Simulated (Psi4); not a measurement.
# CF4 (tetrafluoromethane): HSE06/aug-cc-pVDZ

Aim: the energy change on altering one bond length of CF4 (tetrafluoromethane) at HSE06/aug-cc-pVDZ, from 2 runs. The job is set up through a QCSchema input.

Program for the calculation: Psi4 1.11.

3 further runs of the same task are left out: 2 that didn't finish, 1 set aside as unsound or not needed.

## 1. Starting point

CF4: 5 atoms, total charge 0, spin state singlet. SMILES: `FC(F)(F)F`. The shape is that of a PBE0-D4/def2-TZVP optimisation.

Bond lengths: F1–C2 1.318 Å, C2–F3 1.318 Å, C2–F4 1.318 Å, C2–F5 1.318 Å. Angles: F1–C2–F3 109.5°, F1–C2–F4 109.5°, F1–C2–F5 109.5°, F3–C2–F4 109.5°, F3–C2–F5 109.5°, F4–C2–F5 109.5°.

## 2. Energy and forces at HSE06/aug-cc-pVDZ

Contents of job.json:

```json
{
 "schema_name": "qcschema_input",
 "schema_version": 1,
 "molecule": {
  "schema_name": "qcschema_molecule",
  "schema_version": 2,
  "symbols": ["F", "C", "F", "F", "F"],
  "geometry": [-1.60645618, 0.04781007, 1.869884, 0.01889726, -0.02777897, -0.01568473, 2.18735799, -0.94731971, 0.79387394, -0.87683292, -1.48532473, -1.82585338, 0.37152016, 2.27334053, -0.90083244],
  "molecular_charge": 0,
  "molecular_multiplicity": 1,
  "fix_symmetry": "c1"
 },
 "driver": "gradient",
 "model": {
  "method": "hse06",
  "basis": "aug-cc-pVDZ"
 },
 "keywords": {
  "reference": "rks",
  "puream": true,
  "e_convergence": 1e-09,
  "d_convergence": 1e-08,
  "scf_type": "pk",
  "dft_radial_points": 99,
  "dft_spherical_points": 590,
  "scf_properties": ["MULLIKEN_CHARGES", "LOWDIN_CHARGES", "QUADRUPOLE"]
 }
}
```

Run with:

```sh
$ psi4 --qcschema job.json -n 1 --memory 1600MB
```

stdout (excerpt; [...] marks lines left out):

```text
[...]
  Running in c1 symmetry.
[...]
  Nuclear repulsion =  206.220055342122379
[...]
  Multiplicity = 1
[...]
  Nalpha       = 21
  Nbeta        = 21
[...]
    Number of basis functions: 115
[...]
   @RKS iter   1:  -437.08875336525074   -5.64999e-02   4.62364e-03 DIIS/ADIIS
[...]
   @RKS iter   9:  -437.17224702787718    1.02318e-12   1.45627e-10 DIIS
[...]
    Orbital Energies [Eh]
    ---------------------
    Doubly Occupied:
       1A    -24.850090     2A    -24.850087     3A    -24.850073
       4A    -24.850058     5A    -10.566373     6A     -1.414972
       7A     -1.296479     8A     -1.296460     9A     -1.296436
      10A     -0.756198    11A     -0.661264    12A     -0.661257
      13A     -0.661250    14A     -0.522642    15A     -0.522638
      16A     -0.494033    17A     -0.494027    18A     -0.494022
      19A     -0.449816    20A     -0.449806    21A     -0.449801
[...]
  @RKS Final Energy:  -437.17224702787718
   => Energetics <=
    Nuclear Repulsion Energy =            206.2200553421223788
    One-Electron Energy =               -1017.0092215202812440
    Two-Electron Energy =                 409.8172396545156744
    DFT Exchange-Correlation Energy =     -36.2003205042339502
    Empirical Dispersion Energy =           0.0000000000000000
    VV10 Nonlocal Energy =                  0.0000000000000000
    Total Energy =                       -437.1722470278771766
[...]
 Multipole Moments:
 ------------------------------------------------------------------------------------
     Multipole            Electronic (a.u.)      Nuclear  (a.u.)        Total (a.u.)
 ------------------------------------------------------------------------------------
 L = 1.  Multiply by 2.5417464519 to convert [e a0] to [Debye]
 Dipole X            :         -0.0000072           -0.0000000           -0.0000072
 Dipole Y            :          0.0001338            0.0000257            0.0001596
 Dipole Z            :          0.0000954            0.0000129            0.0001082
 Magnitude           :                                                    0.0001930
 L = 2.  Multiply by 1.3450342976 to convert [e a0^2] to [Debye ang]
 Quadrupole XX       :        -93.4392983           74.4360409          -19.0032574
 Quadrupole XY       :         -0.0013683            0.0013344           -0.0000339
[...]
  Mulliken Charges: (a.u.)
   Center  Symbol    Alpha    Beta     Spin     Total
       1     F     4.68680  4.68680  0.00000 -0.37359
       2     C     2.25276  2.25276  0.00000  1.49448
       3     F     4.68681  4.68681  0.00000 -0.37362
       4     F     4.68683  4.68683  0.00000 -0.37366
       5     F     4.68680  4.68680  0.00000 -0.37360
   Total alpha = 21.00000, Total beta = 21.00000, Total charge = -0.00000
  Lowdin Charges: (a.u.)
   Center  Symbol    Alpha    Beta     Spin     Total
       1     F     4.42443  4.42443  0.00000  0.15114
[...]
  -Total Gradient:
     Atom            X                  Y                   Z
    ------   -----------------  -----------------  -----------------
       1        0.006149883420    -0.000294913470    -0.007127333850
       2       -0.000002847739     0.000045006420     0.000032226001
       3       -0.008199200990     0.003472621861    -0.003053468804
       4        0.003376599838     0.005496373373     0.006816613237
       5       -0.001323780379    -0.008696730172     0.003328022291
[...]
```

The result, in JSON:

```text
{
 "driver": "gradient",
 "model": {
  "method": "hse06",
  "basis": "aug-cc-pVDZ"
 },
 "success": true,
 "return_result": [0.0061498834200515995, -0.00029491347017523636, -0.007127333849653084, -2.8477388007800487e-06, 4.500642038411058e-05, 3.2226000664703494e-05, -0.00819920099026128, 0.003472621860823852, -0.003053468804145268, 0.0033765998383184226, 0.0054963733725601205, 0.006816613237487501, -0.00132378037929122, -0.008696730171758205, 0.0033280222912836915],
 "properties": {
  "calcinfo_nbasis": 115,
  "calcinfo_nmo": 115,
  "calcinfo_nalpha": 21,
  "calcinfo_nbeta": 21,
  "calcinfo_natom": 5,
  "nuclear_repulsion_energy": 206.22005534212238,
  "return_energy": -437.1722470278772,
  "return_gradient": [0.0061498834200515995, -0.00029491347017523636, -0.007127333849653084, -2.8477388007800487e-06, 4.500642038411058e-05, 3.2226000664703494e-05, -0.00819920099026128, 0.003472621860823852, -0.003053468804145268, 0.0033765998383184226, 0.0054963733725601205, 0.006816613237487501, -0.00132378037929122, -0.008696730171758205, 0.0033280222912836915],
  "scf_one_electron_energy": -1017.0092215202812,
  "scf_two_electron_energy": 409.8172396545157,
  "scf_xc_energy": -36.20032050423395,
  "scf_dipole_moment": [-7.219831339368155e-06, 0.00015956906229663836, 0.00010824757668570495],
  "scf_total_energy": -437.1722470278772,
  "scf_total_gradient": [0.0061498834200515995, -0.00029491347017523636, -0.007127333849653084, -2.8477388007800487e-06, 4.500642038411058e-05, 3.2226000664703494e-05, -0.00819920099026128, 0.003472621860823852, -0.003053468804145268, 0.0033765998383184226, 0.0054963733725601205, 0.006816613237487501, -0.00132378037929122, -0.008696730171758205, 0.0033280222912836915],
  "scf_iterations": 9
 }
}
```

It took 72 s on 1 thread of AMD EPYC 7R43 (Zen 3), shared host; peak memory 0.86 GiB.

## 3. The distorted shape, same level

Contents of job.json:

```json
{
 "schema_name": "qcschema_input",
 "schema_version": 1,
 "molecule": {
  "schema_name": "qcschema_molecule",
  "schema_version": 2,
  "symbols": ["F", "C", "F", "F", "F"],
  "geometry": [-1.33774657, 0.48505868, 2.4129157, 0.28760687, 0.40946964, 0.52734697, 2.4560676, -0.5100711, 1.33690564, -0.87683292, -1.48532473, -1.82585338, 0.64022976, 2.71058914, -0.35780074],
  "molecular_charge": 0,
  "molecular_multiplicity": 1,
  "fix_symmetry": "c1"
 },
 "driver": "gradient",
 "model": {
  "method": "hse06",
  "basis": "aug-cc-pVDZ"
 },
 "keywords": {
  "puream": true,
  "e_convergence": 1e-09,
  "d_convergence": 1e-08,
  "scf_type": "pk",
  "dft_radial_points": 99,
  "dft_spherical_points": 590,
  "scf_properties": ["LOWDIN_CHARGES", "DIPOLE", "QUADRUPOLE"]
 }
}
```

Run with:

```sh
$ psi4 --qcschema job.json -n 1 --memory 1600MB
```

stdout (excerpt; [...] marks lines left out):

```text
[...]
  Running in c1 symmetry.
[...]
  Nuclear repulsion =  193.204252162898598
[...]
  Multiplicity = 1
[...]
  Nalpha       = 21
  Nbeta        = 21
[...]
    Number of basis functions: 115
[...]
   @RKS iter   1:  -437.00599247766166   -3.35894e-01   5.00398e-03 ADIIS/DIIS
[...]
   @RKS iter  11:  -437.11650789541090    7.95808e-13   3.11275e-09 DIIS
[...]
  @RKS Final Energy:  -437.11650789541090
   => Energetics <=
    Nuclear Repulsion Energy =            193.2042521628985980
    One-Electron Energy =                -991.0577439045042638
    Two-Electron Energy =                 396.7993703067795082
    DFT Exchange-Correlation Energy =     -36.0623864605847402
    Empirical Dispersion Energy =           0.0000000000000000
    VV10 Nonlocal Energy =                  0.0000000000000000
    Total Energy =                       -437.1165078954109049
[...]
 Multipole Moments:
 ------------------------------------------------------------------------------------
     Multipole            Electronic (a.u.)      Nuclear  (a.u.)        Total (a.u.)
 ------------------------------------------------------------------------------------
 L = 1.  Multiply by 2.5417464519 to convert [e a0] to [Debye]
 Dipole X            :          0.2254001            0.0182932            0.2436933
 Dipole Y            :          0.3669061            0.0297927            0.3966988
 Dipole Z            :          0.4556146            0.0369813            0.4925959
 Magnitude           :                                                    0.6777958
 L = 2.  Multiply by 1.3450342976 to convert [e a0^2] to [Debye ang]
 Quadrupole XX       :        -98.2869183           79.2790838          -19.0078345
 Quadrupole XY       :         -8.2832376            7.8818139           -0.4014236
[...]
  -Total Gradient:
     Atom            X                  Y                   Z
    ------   -----------------  -----------------  -----------------
       1        0.000443425324     0.011408383549     0.021243994021
       2        0.014656801945     0.023900593893     0.029657662819
       3        0.015371773936     0.007496054059     0.017018969101
       4       -0.038715499599    -0.063000198703    -0.078238142372
       5        0.008232609356     0.020180410356     0.010332584645
[...]
```

The result, in JSON:

```text
{
 "driver": "gradient",
 "model": {
  "method": "hse06",
  "basis": "aug-cc-pVDZ"
 },
 "success": true,
 "return_result": [0.00044342532417801506, 0.01140838354858257, 0.021243994021222484, 0.014656801945212905, 0.023900593892558927, 0.02965766281910076, 0.015371773936111999, 0.007496054058994589, 0.017018969100713613, -0.038715499598548045, -0.06300019870263529, -0.07823814237153454, 0.008232609356092713, 0.020180410356046674, 0.010332584645369944],
 "properties": {
  "calcinfo_nbasis": 115,
  "calcinfo_nmo": 115,
  "calcinfo_nalpha": 21,
  "calcinfo_nbeta": 21,
  "calcinfo_natom": 5,
  "nuclear_repulsion_energy": 193.2042521628986,
  "return_energy": -437.1165078954109,
  "return_gradient": [0.00044342532417801506, 0.01140838354858257, 0.021243994021222484, 0.014656801945212905, 0.023900593892558927, 0.02965766281910076, 0.015371773936111999, 0.007496054058994589, 0.017018969100713613, -0.038715499598548045, -0.06300019870263529, -0.07823814237153454, 0.008232609356092713, 0.020180410356046674, 0.010332584645369944],
  "scf_one_electron_energy": -991.0577439045043,
  "scf_two_electron_energy": 396.7993703067795,
  "scf_xc_energy": -36.06238646058474,
  "scf_dipole_moment": [0.24369332333190555, 0.3966988347237418, 0.4925958888797968],
  "scf_total_energy": -437.1165078954109,
  "scf_total_gradient": [0.00044342532417801506, 0.01140838354858257, 0.021243994021222484, 0.014656801945212905, 0.023900593892558927, 0.02965766281910076, 0.015371773936111999, 0.007496054058994589, 0.017018969100713613, -0.038715499598548045, -0.06300019870263529, -0.07823814237153454, 0.008232609356092713, 0.020180410356046674, 0.010332584645369944],
  "scf_iterations": 11
 }
}
```

It took 74 s on 1 thread of AMD EPYC 7R43 (Zen 3), shared host; peak memory 0.85 GiB.

## 4. Outcome

Level: HSE06/aug-cc-pVDZ.

| quantity | value |
| --- | --- |
| first shape: total energy | -437.17225 Eh |
| first shape: dipole moment | 0.00 D |
| first shape: HOMO energy | -12.24 eV |
| first shape: LUMO energy | 0.26 eV |
| first shape: HOMO–LUMO gap | 12.50 eV |
| first shape: largest force on an atom | 0.484 eV/Å |
| distorted shape: total energy | -437.11651 Eh |
| distorted shape: dipole moment | 1.72 D |
| distorted shape: HOMO energy | -11.14 eV |
| distorted shape: LUMO energy | -2.36 eV |
| distorted shape: HOMO–LUMO gap | 8.78 eV |
| distorted shape: largest force on an atom | 5.536 eV/Å |
| energy change with the C2–F4 bond stretched from 1.318 to 1.713 Å | 1.517 eV |

What this shows: With the C2–F4 bond stretched from 1.318 to 1.713 Å the energy rises by 1.52 eV (146 kJ/mol). The first shape isn't relaxed at this level, so the change isn't measured from a minimum. The largest force (first shape) is 0.48 eV/Å: the shape isn't a stationary point for this species at this level. Mulliken charges (first shape) run from -0.37 on F4 to +1.49 on C2; in a basis this large or diffuse they mean little.
